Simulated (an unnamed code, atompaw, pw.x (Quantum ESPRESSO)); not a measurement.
From atom to crystal: PAW (atompaw) potential for radium

```json
{
 "Element": "radium (Ra)",
 "Generator": "atompaw 4.2.0.5",
 "Type": "PAW",
 "Functional": "PBEsol",
 "Relativity": "scalar-relativistic",
 "Frozen core": "[Xe] 4f14 5d10",
 "Valence charge": "10",
 "Reference configuration": "6s2 6p6 6d0 7s2 7p0",
 "Partial waves": "6s (bound): rc 2.45 bohr; 7s (bound): rc 3.00 bohr; 6p (bound): rc 3.00 bohr; 7p (bound, empty): rc 3.00 bohr; 6d (bound, empty): rc 3.00 bohr; 6d channel at 5.05 Ry: rc 3.00 bohr",
 "Local potential": "bessel scheme, radius 2.70 bohr",
 "Core correction": "smooth core density matched at 2.50 bohr",
 "Augmentation charge": "sinc compensation charge, radius 2.70 bohr; PAW radius 3.00 bohr; waves and projectors: custom rrkj vanderbiltortho"
}
```

Atomic tests: cutoffs needed: 10 Ry and 15 Ry (the cutoffs (Ry, on a coarse ladder) from which the occupation-weighted sum of valence levels, in a spherical-Bessel basis at the reference potential, stays within 10 and 1 mRy of its value at 400 Ry); ghost test: no extra level below or beside the all-electron valence levels (s, p, d, f tested) (spherical-Bessel basis up to 400 Ry, 20 bohr box); lowest eigenvalue of the overlap operator: 0.10 (s channel).

Crystal test: fcc Ra in pw.x 7.5, no spin, 9³ k-points, Fermi–Dirac smearing 0.01 Ry, cutoffs 40/400 Ry. The reference is all-electron LAPW (unnamed code) with the same functional, mesh and smearing; V0 and B0 come from Birch–Murnaghan fits to the pressures at five volumes. Errors are pseudo minus all-electron; Δ is the rms difference of the E(V) curves that follow from these fits, minima aligned, over ±6 % about the mean V0. Mesh and smearing are coarse, so the numbers serve the comparison and aren't converged zero-temperature values; the lattice is a test structure that the element need not adopt.

All-electron: a0 = 6.389 Å (V0 = 65.19 Å³/atom), B0 = 7.8 GPa.

**Question.** How far does the potential miss the all-electron equation of state?

**Answer.** mean pressure error (GPa): +0.10; a0 (Å): 6.420; a0 error (%): +0.50; B0 error (%): +2.4; Δ (meV/atom): 1.7.

| V (Å³/atom) | P all-electron (GPa) | P pseudo (GPa) |
| --- | --- | --- |
| 64.820 | 0.04 | 0.17 |
| 66.526 | -0.15 | -0.04 |
| 68.232 | -0.33 | -0.24 |
| 69.938 | -0.50 | -0.41 |
| 71.644 | -0.64 | -0.56 |

**Question.** At the middle volume, how do free energy and pressure move when the wave cutoff is lowered (ecutrho held at 400 Ry)?

**Answer.**

| cutoff (Ry) | shift of F (meV/atom) | shift of P (GPa) |
| --- | --- | --- |
| 18 | +3.6 | -0.01 |
| 24 | +1.4 | -0.01 |
| 32 | +0.3 | -0.00 |

The run at the middle volume (35 k-points, 13 iterations) took about 37 s on one core of a shared host (Intel(R) Xeon(R) Platinum 8259CL CPU @ 2.50GHz, 96 threads, 755 GiB, load 56).
